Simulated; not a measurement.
A made-up structure of C3H4N (charge +1), singlet:

```xyz
8
angstrom
C 0.1072 0.7779 -0.4748
N 0.6082 1.4834 -1.2130
C -0.5389 -0.0397 0.4305
C -0.0706 -1.2547 0.6878
H 1.0616 2.1121 -1.8760
H -1.4184 0.4149 0.8707
H 0.8181 -1.6499 0.2107
H -0.5928 -1.8797 1.4014
```

It is relaxed with PBE-D4/def2-SVP and then PBE0-D4/def2-TZVP. Atoms count as bonded within 1.22 times the sum of their covalent radii (H–H: 0.88 Å). The end point is not checked to be a true minimum.

(1) Does its bonding change? (A judgement: the text doesn't fix the answer.)

Results:

(1) Computed: No: no bond forms or breaks.

Where it ends: The first stage lowers the energy by 0.13 eV in 5 steps. It ends as C₃H₄N ([CH2][CH][C][NH]), total charge +1:
C1  (0.105, 0.801, -0.485)
N2  (0.622, 1.495, -1.230)
C3  (-0.549, -0.031, 0.434)
C4  (-0.075, -1.255, 0.691)
H5  (1.080, 2.106, -1.887)
H6  (-1.437, 0.388, 0.899)
H7  (0.815, -1.647, 0.211)
H8  (-0.586, -1.893, 1.403)
(Å)

Labels in which every atom is bracketed show which atoms are joined, not bond orders.

For scale, one of the runs: PBE0-D4/def2-TZVP relaxation, 148 basis functions, launched by `dft run in.yaml --threads 2 --pin off --events-out ev --progress --plain --max-ram 4352MiB`. Hardware: 2 CPU threads of an Arm Neoverse V2, shared host. Wall time about 18 s.
